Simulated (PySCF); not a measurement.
**NaCl (SMILES [Na][Cl]): CISD/STO-6G**

What is the vertical singlet–triplet gap of NaCl at CISD/STO-6G? Input form: a Python script.

Program for the calculation: PySCF 2.14.0.

12 further runs of the same task are left out: 12 set aside as unsound or not needed.

## (1) The structure to begin with

The species is NaCl (2 atoms), meant as a singlet with charge 0. SMILES: `[Na][Cl]`. The shape is that of a PBE0-D4/def2-TZVP optimisation.

Bond lengths: Na1–Cl2 2.358 Å.

## (2) A single-point energy at CISD/STO-6G

File input.py:

```python
from pyscf import gto, scf, ci

mol = gto.M(
    atom=[
    ('Na', (-0.989600, 0.304100, -0.517000)),
    ('Cl', (1.019100, -0.364200, 0.521000)),
],
    verbose=3,
    max_memory=1860,
    basis='sto-6g',
)

mf = scf.RHF(mol)
mf.conv_tol = 1e-10
mf.kernel()
if not mf.converged:
    mf = mf.newton().run(mf.mo_coeff, mf.mo_occ)

cisd = ci.CISD(mf, frozen=6)
cisd.kernel()
energy = cisd.e_tot
print('E = %.10f Eh' % energy)
```

The run is started by

```
$ OMP_NUM_THREADS=1 python input.py
```

Standard output:

```text
converged SCF energy = -619.308073381018
E(RCISD) = -619.3508433455335  E_corr = -0.04276996451518666
E = -619.3508433455 Eh
```

It took 0.85 s on 1 thread of Arm Neoverse V1, shared host; peak memory 0.1 GiB.

## (3) The triplet

File input.py:

```python
from pyscf import gto, ci

mol = gto.M(
    atom='''
Na      -0.989600       0.304100      -0.517000
Cl       1.019100      -0.364200       0.521000
''',
    basis='sto-6g',
    verbose=3,
    spin=2,
    max_memory=1860,
)

mf = mol.UHF()
mf.conv_tol = 1e-10
mf.kernel()
if not mf.converged:
    mf = mf.newton().run(mf.mo_coeff, mf.mo_occ)

cisd = ci.CISD(mf, frozen=6)
cisd.kernel()
etot = cisd.e_tot
print('Final energy', etot)
```

The run is started by

```
$ OMP_NUM_THREADS=1 python input.py
```

Standard output:

```text
WARN: HOMO 0.248761133290324 >= LUMO -0.551293561601576

WARN: HOMO 0.173153712417007 >= LUMO 0.0308496526840383

WARN: HOMO 0.160001410562846 >= LUMO 0.0341645135891639

WARN: HOMO 0.159531590411422 >= LUMO 0.0349061119385701

WARN: HOMO 0.159507149927603 >= LUMO 0.0344397294927454

WARN: HOMO 0.159506858685537 >= LUMO 0.0343638687011009

WARN: HOMO 0.159510422496934 >= LUMO 0.034349506620334

WARN: HOMO 0.159509974434957 >= LUMO 0.0343488263116283

WARN: HOMO 0.159510082359186 >= LUMO 0.0343486113384616

converged SCF energy = -618.951265827818  <S^2> = 2.0003548  2S+1 = 3.0002365
E(UCISD) = -618.993222172632  E_corr = -0.04195634481353174
Final energy -618.993222172632
```

Wall time 1.1 s (1 thread of Arm Neoverse V1, shared host); peak memory 0.12 GiB.

## (4) Outcome

At CISD/STO-6G, 6 core orbitals frozen:

```
                                            quantity          value
                               singlet: total energy  -619.35084 Eh
       singlet: dipole moment (Hartree–Fock density)         9.87 D
        singlet: HOMO energy (Hartree–Fock orbitals)       -5.50 eV
        singlet: LUMO energy (Hartree–Fock orbitals)       10.67 eV
      singlet: HOMO–LUMO gap (Hartree–Fock orbitals)       16.17 eV
singlet: correlation energy (6 core orbitals frozen)      -42.8 mEh
                               triplet: total energy  -618.99322 Eh
       triplet: dipole moment (Hartree–Fock density)         1.26 D
triplet: correlation energy (6 core orbitals frozen)      -42.0 mEh
          triplet: ⟨S²⟩ of the reference determinant          2.000
    vertical energy of the triplet above the singlet       9.731 eV
```

At this shape the triplet lies 9.73 eV (939 kJ/mol) above the singlet. In a minimal basis such a difference can be off by several eV, whatever the method.
